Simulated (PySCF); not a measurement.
Consider `c1cn[nH]c1` (C3H4N2). Numbering: `[cH:1]1[cH:2][n:3][nH:4][cH:5]1` These are map numbers, not IUPAC locants.

Energies: ωB97X-D3(BJ)/ma-def2-TZVP (PySCF, density fitting, integration grid level 2) on PBE0-D3(BJ)/ma-def2-SVP structures. Zero-point and thermal terms (298.15 K, 1 bar) come from unscaled PBE0-D3(BJ)/ma-def2-SVP harmonic frequencies, with soft modes damped to free rotors in the entropy.

(1) Rank these of its positions by gas-phase deprotonation enthalpy, most acidic first.
A. C1 (aromatic carbon)
B. N4 (pyrrole-type nitrogen)
C. C5 (aromatic carbon)
D. C2 (aromatic carbon)

(2) For C1 (aromatic carbon), what are ΔE (electronic) and ΔG(298 K) of the loss of the proton?

Answers

(1) B (1496 kJ/mol), C (1623 kJ/mol), A (1679 kJ/mol), D (1696 kJ/mol).

(2) ΔE = 1710 and ΔG = 1646 kJ/mol, beside ΔH = 1679 kJ/mol. The product is `[c-]1cn[nH]c1`.

Time and hardware: the PySCF run behind this (9 atoms in its input) took 12 min of wall time on one thread of Intel Xeon Platinum 8259CL, with a peak memory of 0.73 GiB. The host was shared with other jobs, which can slow a run.
